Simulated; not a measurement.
in.yaml

```yaml
crystal:
  periodic: [false, false, false]
  atoms:
    - {symbol: Al, position_ang: [0.000000, 0.000000, 2.058500]}
    - {symbol: Ga, position_ang: [0.000000, 0.000000, -0.249900]}
    - {symbol: H, position_ang: [0.000000, 0.000000, -1.808600]}
basis:
  gaussian: {orbitals: "6-31G*"}
total_charge: 1
correlation: {method: fic_mrcisd_q, electrons: outside_noble_gas, active_space: {window: {electrons: 4, orbitals: 4}}}
magnetization: {spin_polarized: true, initial_magnetization: 2}
```

```sh
$ dft run in.yaml --threads 1 --pin off --events-out ev --progress --plain --max-ram 2393MiB
```

(1) One thing in this input was set wrong on purpose, beside settings that are merely unusual. What is the gravest fault, and what does the program do?

## Answers

(1) Active space on unrestricted orbitals. How the run ends: refused.
```
Error: invalid value for `correlation.active_space`: it starts from restricted Hartree–Fock orbitals; set hamiltonian.xc: hf without magnetization.spin_polarized
```

Cost: the run behind this (3 atoms in its input) lasted 0.03 s of wall time on one thread of Arm Neoverse V1. The host was shared with other jobs. The program was a development build.
